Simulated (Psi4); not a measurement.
# U-wB97X-D/def2-SVP (sweep point 4) run of C2H2F (SMILES C=[C]F)

What is the vertical electron affinity of C2H2F at U-wB97X-D/def2-SVP (sweep point 4)? 

The results are computed with Psi4 1.11.

4 further runs of the same task are left out: 4 set aside as unsound or not needed.

## (1) The structure to begin with

C2H2F has 5 atoms, charge 0, and is taken as a doublet. SMILES: `C=[C]F`. Geometry: relaxed at PBE0-D4/def2-TZVP.

Bond lengths: C1–C2 1.309 Å, C2–F3 1.302 Å, C1–H4 1.087 Å, C1–H5 1.080 Å. Angles: C1–C2–F3 130.3°, C2–C1–H4 120.7°, C2–C1–H5 119.9°, H4–C1–H5 119.4°.

## (2) A single-point energy at U-wB97X-D/def2-SVP (sweep point 4)

Contents of input.in:

```
memory 1600 mb

molecule {
  0 2
  C      0.92256429    -0.37870112     0.01587370
  C     -1.12004067     0.74398518     0.84489655
  F     -3.26091140     1.18958260    -0.28138022
  H      1.01043656    -1.11569430    -1.89993065
  H      2.54205958    -0.57863414     1.24249493
  units au
  symmetry c1
}

set {
  reference uks
  puream true
  scf_type pk
  dft_radial_points 50
  dft_spherical_points 194
  maxiter 150
}

energy_value, wavefunction = energy('wb97x-d/def2-SVP', return_wfn=True)
```

Command:

```bash
$ psi4 -n 1 input.in input.out
```

input.out:

```text
[...]
  Running in c1 symmetry.
[...]
  Nuclear repulsion =   60.961139755024917
[...]
  Multiplicity = 2
[...]
  Nalpha       = 12
  Nbeta        = 11
[...]
    Number of basis functions: 52
[...]
   @UKS iter   1:  -176.83998042636782   -4.36857e-01   8.58802e-03 DIIS/ADIIS
[...]
   @UKS iter  11:  -176.94641319613118   -4.77672e-09   2.51388e-07 DIIS
[...]
   @S^2 Observed:                7.633759188E-01
[...]
    Orbital Energies [Eh]
    ---------------------
    Alpha Occupied:
       1A    -24.868375     2A    -10.407717     3A    -10.309596
       4A     -1.360414     5A     -0.875477     6A     -0.714269
       7A     -0.611830     8A     -0.593146     9A     -0.591988
      10A     -0.517346    11A     -0.363246    12A     -0.350320
    Alpha Virtual:
      13A      0.087082    14A      0.175061    15A      0.186188
      16A      0.270051    17A      0.397504    18A      0.475327
      19A      0.531660    20A      0.550986    21A      0.573347
      22A      0.608767    23A      0.650350    24A      0.728645
      25A      0.756264    26A      0.803486    27A      0.887057
[...]
  @UKS Final Energy:  -176.94641319613118
   => Energetics <=
    Nuclear Repulsion Energy =             60.9611397550249166
    One-Electron Energy =                -362.7653136132912550
    Two-Electron Energy =                 140.1450699135204161
    DFT Exchange-Correlation Energy =     -15.2867812554045486
    Empirical Dispersion Energy =          -0.0005279959807078
    VV10 Nonlocal Energy =                  0.0000000000000000
    Total Energy =                       -176.9464131961311750
[...]
 Multipole Moments:
 ------------------------------------------------------------------------------------
     Multipole            Electronic (a.u.)      Nuclear  (a.u.)        Total (a.u.)
 ------------------------------------------------------------------------------------
 L = 1.  Multiply by 2.5417464519 to convert [e a0] to [Debye]
 Dipole X            :         -3.7401871            4.0554146            0.3152275
 Dipole Y            :          1.5542439           -1.7111878           -0.1569439
 Dipole Z            :          0.1495320           -0.2330006           -0.0834685
 Magnitude           :                                                    0.3618933
[...]
```

It took 3.6 s on 1 thread of Intel Xeon 6975P-C (Granite Rapids), shared host; peak memory 0.28 GiB.

## (3) The singlet anion at the same level

Contents of c2h2f.in:

```
memory 1600 mb

molecule {
  -1 1
  C      0.92256429    -0.37870112     0.01587370
  C     -1.12004067     0.74398518     0.84489655
  F     -3.26091140     1.18958260    -0.28138022
  H      1.01043656    -1.11569430    -1.89993065
  H      2.54205958    -0.57863414     1.24249493
  units bohr
  symmetry c1
}

set basis def2-SVP
set puream true
set scf_type pk
set dft_radial_points 50
set dft_spherical_points 194

energy_value, wavefunction = energy('wb97x-d', return_wfn=True)
```

Command:

```bash
$ psi4 -n 1 c2h2f.in c2h2f.out
```

c2h2f.out:

```text
[...]
  Running in c1 symmetry.
[...]
  Nuclear repulsion =   60.961139755024917
[...]
  Multiplicity = 1
[...]
  Nalpha       = 12
  Nbeta        = 12
[...]
    Number of basis functions: 52
[...]
   @RKS iter   1:  -176.74791212726461   -3.44789e-01   1.10636e-02 ADIIS/DIIS
[...]
   @RKS iter   9:  -176.94322971357192   -3.70013e-08   5.24440e-07 DIIS
[...]
    Orbital Energies [Eh]
    ---------------------
    Doubly Occupied:
       1A    -24.568202     2A    -10.041056     3A    -10.018228
       4A     -1.061140     5A     -0.568761     6A     -0.423293
       7A     -0.313969     8A     -0.304006     9A     -0.292340
      10A     -0.242279    11A     -0.070387    12A      0.029209
[...]
  @RKS Final Energy:  -176.94322971357192
   => Energetics <=
    Nuclear Repulsion Energy =             60.9611397550249166
    One-Electron Energy =                -369.5448666482855629
    Two-Electron Energy =                 147.1066612640964024
    DFT Exchange-Correlation Energy =     -15.4656360884269777
    Empirical Dispersion Energy =          -0.0005279959807078
    VV10 Nonlocal Energy =                  0.0000000000000000
    Total Energy =                       -176.9432297135719239
[...]
 Multipole Moments:
 ------------------------------------------------------------------------------------
     Multipole            Electronic (a.u.)      Nuclear  (a.u.)        Total (a.u.)
 ------------------------------------------------------------------------------------
 L = 1.  Multiply by 2.5417464519 to convert [e a0] to [Debye]
 Dipole X            :         -4.6643614            4.0554146           -0.6089468
 Dipole Y            :          1.6792574           -1.7111878           -0.0319304
 Dipole Z            :         -0.5205062           -0.2330006           -0.7535068
 Magnitude           :                                                    0.9693339
[...]
```

Run time: 2.8 s. Hardware: 1 thread of Intel Xeon 6975P-C (Granite Rapids), shared host; peak memory 0.28 GiB.

## (4) Summary of results

At U-wB97X-D/def2-SVP (sweep point 4):

| quantity | value |
| --- | --- |
| doublet C2H2F: total energy | -176.94641 Eh |
| doublet C2H2F: dipole moment | 0.92 D |
| doublet C2H2F: HOMO energy (highest over α and β) | -9.53 eV |
| doublet C2H2F: LUMO energy (lowest over α and β) | -0.58 eV |
| doublet C2H2F: dispersion energy | -1.39 kJ/mol |
| doublet C2H2F: ⟨S²⟩ | 0.763 |
| singlet anion: total energy | -176.94323 Eh |
| singlet anion: HOMO energy | 0.79 eV |
| singlet anion: LUMO energy | 10.32 eV |
| singlet anion: HOMO–LUMO gap (to an unbound level, set by the basis) | 9.52 eV |
| singlet anion: dispersion energy | -1.39 kJ/mol |
| vertical electron affinity (to the singlet anion) | -0.087 eV |

The anion lies 0.09 eV (8.4 kJ/mol) above the neutral: the electron isn't bound at this level, and such a value depends on the basis. Without diffuse functions anions come out too high. The HOMO (singlet anion) lies at positive energy, 0.79 eV; only total energies tell whether the electron is bound.
